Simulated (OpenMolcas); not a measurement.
**C3H5Cl (1-chloro-1-propene(Z)), step by step**

We compute a single-point energy (singlet C3H5Cl, HF/ANO-RCC-MB), then the energy (singlet C3H5Cl, CASSCF(10,10)/ANO-RCC-VDZ), then the energy (singlet C3H5Cl, CASPT2(10,10)/ANO-RCC-VDZ), then a single-point energy (triplet C3H5Cl, CASPT2(10,10)/ANO-RCC-VDZ) of C3H5Cl. 

The calculation is run with OpenMolcas 26.06.

### Step 1. Starting point

The species is C3H5Cl (9 atoms), meant as a singlet with charge 0. SMILES: `C/C=C\Cl`. The shape is that of a GFN2-xTB optimisation.

Bond lengths: C1–C2 1.493 Å, C2–C3 1.322 Å, C3–Cl4 1.724 Å, C1–H5 1.089 Å, C1–H6 1.090 Å, C1–H7 1.086 Å, C2–H8 1.080 Å, C3–H9 1.077 Å. Some angles: C1–C2–C3 124.4°, C2–C3–Cl4 122.4°, C1–C2–H8 117.8°, C3–C2–H8 117.9°, C2–C1–H5 110.3°, C2–C1–H6 110.2°, C2–C1–H7 111.1°, C2–C3–H9 124.2°, Cl4–C3–H9 113.4°, H5–C1–H6 107.2°.

### Step 2. A single-point energy at HF/ANO-RCC-MB (DKH2) (run 1)

Input file mol.xyz:

```xyz
9

C     -0.033910     0.957710    -0.614560
C      0.580520    -0.195560     0.107930
C     -0.106820    -1.136210     0.733580
Cl    -1.830200    -1.137480     0.788740
H     -0.689930     0.600050    -1.407260
H     -0.644450     1.547920     0.068060
H      0.727880     1.597630    -1.048940
H      1.658250    -0.265500     0.119680
H      0.338660    -1.968580     1.252780
```

Input file step1.input:

```
* C3H5Cl Hartree-Fock
&GATEWAY
Coord=mol.xyz
Basis=ANO-RCC-MB
Group=NoSym
&SEWARD
&SCF
PrOrbitals=0
```

On the command line:

```sh
$ export MOLCAS_MEM=1860
$ pymolcas step1.input > step1.log
```

Log:

```text
--- Start Module: gateway ---
[...]
--- Stop Module: gateway /rc=_RC_ALL_IS_WELL_ ---
--- Start Module: seward ---
[...]
      Basis functions           29
--- Stop Module: seward /rc=_RC_ALL_IS_WELL_ ---
[...]
--- Start Module: scf ---
[...]
       Convergence after  10 Iterations
[...]
::    Total SCF energy                               -577.2659005706
[...]
      Total spin, S                                     0.0000000000
[...]
      Total electronic charge=   40.000000
      Total            charge=   -0.000000
[...]
      Dipole Moment (debye):
      Origin of the operator (angstrom)=   -0.7541   -0.5623    0.3852
                   X=  1.7897E+00               Y=  4.8639E-01               Z= -3.6971E-01           Total=  1.8911E+00
      Quadrupole Moment (debye*angstrom):
[...]
--- Stop Module: scf /rc=_RC_ALL_IS_WELL_ ---
[...]
```

It took 2.5 s on 1 thread of Arm Neoverse V2, shared host; peak memory 0.38 GiB.

### Step 3. A single-point energy at CASSCF(10,10)/ANO-RCC-VDZ (DKH2, RICD fitting) (run 2)

mol.xyz is that of step 2.

Input file step2.inp:

```
* C3H5Cl CASSCF
&GATEWAY
COORD = mol.xyz
BASIS = ANO-RCC-MB
GROUP = NoSym
&SEWARD
&RASSCF
FILEORB = $CurrDir/step1.ScfOrb
SPIN = 1
NACTEL = 10 0 0
INACTIVE = 15
RAS2 = 10
ORBLISTING = Nothing
>>> COPY $Project.RunFile RUNFIL1
>>> COPY $Project.RasOrb INPORB
&GATEWAY
COORD = mol.xyz
BASIS = ANO-RCC-VDZ
GROUP = NoSym
RICD
&SEWARD
>>> COPY $Project.RunFile RUNFIL2
&EXPBAS
&RASSCF
FILEORB = $Project.ExpOrb
SPIN = 1
NACTEL = 10 0 0
INACTIVE = 15
RAS2 = 10
ORBLISTING = Nothing
ORBAPPEAR = Compact
```

On the command line:

```sh
$ export MOLCAS_MEM=1860
$ pymolcas step2.inp > step2.log
```

Log:

```text
--- Start Module: gateway ---
[...]
--- Stop Module: gateway /rc=_RC_ALL_IS_WELL_ ---
[...]
      Basis functions           29
[...]
      Number of active orbitals                 10
[...]
      Spin quantum number                      0.0
[...]
      Active orbitals                           10
[...]
      Number of CSFs                         19404
[...]
      Number of root(s) required                 1
[...]
      Convergence after 32 iterations
[...]
      printout of CI-coefficients larger than  0.05 for root  1
      energy=    -577.381501
      conf/sym  1111111111     Coeff  Weight
             1  2222200000   0.95599 0.91391
            27  2222020000  -0.19171 0.03675
           209  2022202000  -0.09638 0.00929
      Natural orbitals and occupation numbers for root  1
      sym 1:   1.981587   1.970814   1.978200   1.984360   1.907455   0.092380   0.030735   0.019917   0.018362   0.016190
      ************************************************************************************************************************
      *                                                    Final results                                                     *
[...]
::    RASSCF root number  1 Total energy:   -577.38150107
[...]
      Basis functions           50
[...]
--- Start Module: expbas ---
[...]
--- Stop Module: expbas /rc=_RC_ALL_IS_WELL_ ---
--- Start Module: rasscf ---
[...]
      Convergence after 11 iterations
[...]
      Natural orbitals and occupation numbers for root  1
      sym 1:   1.980809   1.972270   1.977167   1.983279   1.926253   0.073876   0.029548   0.020533   0.019426   0.016838
      ************************************************************************************************************************
      *                                                    Final results                                                     *
[...]
::    RASSCF root number  1 Total energy:   -577.53233350
[...]
      Total electronic charge=   40.000000
      Total            charge=   -0.000000
[...]
      Dipole Moment (debye):
      Origin of the operator (angstrom)=   -0.7541   -0.5623    0.3852
                   X=  1.9216E+00               Y=  5.4704E-01               Z= -4.1320E-01           Total=  2.0402E+00
      Quadrupole Moment (debye*angstrom):
[...]
--- Stop Module: rasscf /rc=_RC_ALL_IS_WELL_ ---
[...]
```

Run time: 12 s. Hardware: 1 thread of Arm Neoverse V2, shared host; peak memory 0.38 GiB.

Run 3 isn't shown in full; the table further down has it.

### Step 4. The triplet: the energy at CASPT2(10,10)/ANO-RCC-VDZ (DKH2, RICD fitting, ipea shift 0.25 Eh, pt2 variant SS) (run 4)

Input file step4.inp:

```
* C3H5Cl CASPT2
&GATEWAY
Coord
9
angstrom
C       -0.033910       0.957710      -0.614560
C        0.580520      -0.195560       0.107930
C       -0.106820      -1.136210       0.733580
Cl      -1.830200      -1.137480       0.788740
H       -0.689930       0.600050      -1.407260
H       -0.644450       1.547920       0.068060
H        0.727880       1.597630      -1.048940
H        1.658250      -0.265500       0.119680
H        0.338660      -1.968580       1.252780
Basis
ANO-RCC-VDZ
Group
NoSym
RICD
&SEWARD
&RASSCF
FileOrb
$CurrDir/step2.RasOrb
Spin
3
Nactel
10 0 0
Inactive
15
Ras2
10
OrbListing
Nothing
OrbAppear
Compact
&CASPT2
Imaginary
0.2
```

On the command line:

```sh
$ export MOLCAS_MEM=1860
$ pymolcas step4.inp > step4.log
```

Log:

```text
--- Start Module: gateway ---
[...]
--- Stop Module: gateway /rc=_RC_ALL_IS_WELL_ ---
[...]
      Basis functions           50
[...]
--- Start Module: rasscf ---
[...]
      Number of active orbitals                 10
[...]
      Spin quantum number                      1.0
[...]
      Active orbitals                           10
[...]
      Number of CSFs                         29700
[...]
      Number of root(s) required                 1
[...]
      Convergence after 12 iterations
[...]
      printout of CI-coefficients larger than  0.05 for root  1
      energy=    -577.352637
      conf/sym  1111111111     Coeff  Weight
             1  2222uu0000   0.97608 0.95273
           833  2202uu0200  -0.07488 0.00561
           977  2022uu2000  -0.09508 0.00904
          1097  0222uu0020  -0.08569 0.00734
      Natural orbitals and occupation numbers for root  1
      sym 1:   1.981297   1.970090   1.976606   1.986383   1.003579   0.996590   0.032477   0.021907   0.018544   0.012528
      ************************************************************************************************************************
      *                                                    Final results                                                     *
[...]
::    RASSCF root number  1 Total energy:   -577.35263682
[...]
      Total electronic charge=   40.000000
      Total            charge=   -0.000000
[...]
      Dipole Moment (debye):
      Origin of the operator (angstrom)=   -0.7541   -0.5623    0.3852
                   X=  1.7629E+00               Y=  2.9672E-01               Z= -2.4740E-01           Total=  1.8047E+00
      Quadrupole Moment (debye*angstrom):
[...]
--- Stop Module: rasscf /rc=_RC_ALL_IS_WELL_ ---
[...]
--- Start Module: caspt2 ---
[...]
      E2 (Variational):          -0.2096222506
      Total energy:            -577.5622590706
[...]
      Reference weight:           0.92234
[...]
::    CASPT2 Root  1     Total energy:   -577.56225907
[...]
--- Stop Module: caspt2 /rc=_RC_ALL_IS_WELL_ ---
[...]
```

Run time: 13 s. Hardware: 1 thread of Arm Neoverse V2, shared host; peak memory 0.083 GiB.

### Step 5. All runs side by side

| run | level | integral approximation | active rule | partner | energy (Eh) | dipole moment (D) of the reference | wall time |
| --- | --- | --- | --- | --- | --- | --- | --- |
| 1 | HF/ANO-RCC-MB (DKH2) | none | – | base | -577.265901 | 1.89 | 2.5 s |
| 2 | CASSCF(10,10)/ANO-RCC-VDZ (DKH2, RICD fitting) | RICD | frontier window | base | -577.532334 | 2.04 | 12 s |
| 3 | CASPT2(10,10)/ANO-RCC-VDZ (DKH2, RICD fitting, ipea shift 0.25 Eh, pt2 variant SS) | RICD | frontier window | base | -577.734836 | 2.04 | 10 s |
| 4 | CASPT2(10,10)/ANO-RCC-VDZ (DKH2, RICD fitting, ipea shift 0.25 Eh, pt2 variant SS) | RICD | frontier window | triplet | -577.562259 | 1.80 | 13 s |

### Step 6. What came out

| quantity | value |
| --- | --- |
| triplet: total energy | -577.56226 Eh |
| triplet: dipole moment (CASSCF density) | 1.80 D |
| vertical energy of the triplet above the singlet | 4.696 eV |

In words: At this shape the triplet lies 4.70 eV (108 kcal/mol) above the singlet. In run 1 the basis is minimal, so the values are rough. All runs together took 37 s, the longest 13 s.
